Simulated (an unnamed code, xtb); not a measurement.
**Relative energy of two isomers of C3HF2+**

Structure X is `[CH+]=C=C(F)F`, a singlet and structure Y is `Fc1[cH+]c1F`, a singlet. Both are isolated ions in the gas phase, relaxed with PBE0-D3(BJ)/pcseg-1.

X (Å):

```yaml
atoms:
  - { symbol: C, position_ang: [-0.1676, -1.5002, 0.9301] }
  - { symbol: C, position_ang: [0.8608, -1.1827, 0.3702] }
  - { symbol: C, position_ang: [2.0236, -0.8238, -0.2630] }
  - { symbol: F, position_ang: [2.5153, 0.3264, -0.1646] }
  - { symbol: F, position_ang: [2.6718, -1.6224, -0.9819] }
  - { symbol: H, position_ang: [-1.0856, -1.7836, 1.4300] }
```

Y (Å):

```xyz
6

C     0.3630   -1.0146    0.1849
C     1.4905   -1.1768    0.9452
C     1.5804   -1.0979   -0.4191
F    -0.8858   -0.8872    0.1536
F     2.3174   -1.1065   -1.4357
H     1.9673   -1.2875    1.9214
```

Which of the two would you expect CCSD(T)/def2-TZVP electronic energies to favour?

Too close to call at this level: CCSD(T)/def2-TZVP gives E(Y) − E(X) = −0.22 kcal/mol.

How the difference moves with the method:

```tsv
level	geometry	E(Y) − E(X) (kcal/mol)	departure from the last row (kcal/mol)	job, with rough time for the two
GFN2-xTB	GFN2-xTB	+5.40	+5.63	optimisation
HF/STO-3G	GFN2-xTB	−9.44	−9.22	single point, 0.2 s
r2SCAN-D4/def2-SVP	GFN2-xTB	−2.92	−2.70	single point, 2.1 s
PBE0-D3(BJ)/pcseg-1	PBE0-D3(BJ)/pcseg-1	−6.11	−5.89	optimisation, 11 s
HF/def2-TZVP	PBE0-D3(BJ)/pcseg-1	−7.79	−7.57	part of the CCSD(T) run
MP2/def2-TZVP	PBE0-D3(BJ)/pcseg-1	−0.09	+0.13	part of the CCSD(T) run
CCSD(T)/def2-TZVP	PBE0-D3(BJ)/pcseg-1	−0.22		single point, 46 s
```

As drawn, Y has 3 C∷C in place of 2 C=C (∷ is an aromatic bond). Structure X has no ring, Y a 3-membered ring (with an aromatic ring).

The largest departure from CCSD(T)/def2-TZVP is that of HF/STO-3G, 9.22 kcal/mol.

With harmonic frequencies from PBE0-D3(BJ)/pcseg-1 (ideal gas, rigid rotor, one conformer each, 298.15 K, 1 atm): on the last row, ΔE + ΔZPE = +0.60, ΔH = +0.26, ΔG = +1.00 kcal/mol.

The correlated steps freeze 5 core orbitals. Run with the unnamed code, xtb 6.7.1; the last row on 2 threads of Arm Neoverse V1 on a shared host.
